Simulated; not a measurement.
Geometry (Å), basis def2-TZVPD:
```xyz
7

C     -1.20822    -0.14698    -0.13555
C      0.18226     0.00357     0.02923
C      1.40777     0.15862     0.16391
H     -1.45788    -0.96897    -0.81443
H     -1.56493     0.78362    -0.63543
H     -1.73558    -0.19600     0.82275
H      2.46754     0.29009     0.28159
```

Output of a run of the program:

```
Functional definition: B97M-V
integrals: 0.05 GiB planned
726 factors; their error is unknown
mean field: 0.66 GiB planned
mean field evaluation 1: about -3156.4280 eV, gradient 4.4e1 eV
mean field evaluation 2: about -3150.6312 eV, gradient 5.2e1 eV
mean field evaluation 4: about -3165.5286 eV, gradient 3.2e0 eV
mean field evaluation 8: about -3165.5784 eV, gradient 9.0e-2 eV
mean field evaluation 16: about -3165.5447 eV, gradient 7.7e-3 eV
mean field evaluation 32: about -3165.4343 eV, gradient 3.3e-1 eV
mean field -3165.54465662 eV, -116.3316204477 hartree, gradient 4.5e-6 eV, S^2 0.753317; 4 other end points of the search recorded, 0 dependent functions left out
the calculation of the forces begins
reference -3165.54470487 eV, -116.3316222207 hartree; 11, 10 occupied and 136, 137 virtual orbitals, 726 factors
Total energy: -3165.54470487 eV, -116.3316222207 hartree
Atom 0 at    -1.208222    -0.146976    -0.135552 Å, force     0.141756     0.087868    -0.017440 eV/Å
Atom 1 at     0.182258     0.003567     0.029231 Å, force    -0.333162    -0.043290    -0.036074 eV/Å
Atom 2 at     1.407772     0.158617     0.163905 Å, force     0.244302     0.030868     0.026866 eV/Å
Atom 3 at    -1.457875    -0.968966    -0.814427 Å, force     0.039561     0.132119     0.114051 eV/Å
Atom 4 at    -1.564932     0.783623    -0.635425 Å, force     0.062871    -0.181915     0.096552 eV/Å
Atom 5 at    -1.735582    -0.195999     0.822755 Å, force     0.085560     0.004085    -0.157133 eV/Å
Atom 6 at     2.467543     0.290095     0.281594 Å, force    -0.240889    -0.029735    -0.026822 eV/Å
Dipole moment:     0.152755     0.058862    -0.001880 e Å
```

Q: Write an input that produces this run.

A: One answer among several that fit: 
Input:
```yaml
crystal:
  periodic: [false, false, false]
  atoms:
    - {symbol: C, position_ang: [-1.20822218, -0.14697636, -0.13555230]}
    - {symbol: C, position_ang: [0.18225778, 0.00356720, 0.02923127]}
    - {symbol: C, position_ang: [1.40777216, 0.15861700, 0.16390502]}
    - {symbol: H, position_ang: [-1.45787510, -0.96896555, -0.81442730]}
    - {symbol: H, position_ang: [-1.56493239, 0.78362294, -0.63542508]}
    - {symbol: H, position_ang: [-1.73558195, -0.19599924, 0.82275481]}
    - {symbol: H, position_ang: [2.46754283, 0.29009483, 0.28159360]}
basis:
  gaussian:
    orbitals: def2-TZVPD
hamiltonian:
  xc: {name: B97M-V}
total_charge: 1
magnetization: {spin_polarized: true, initial_magnetization: 1}
output: {forces: true}
```
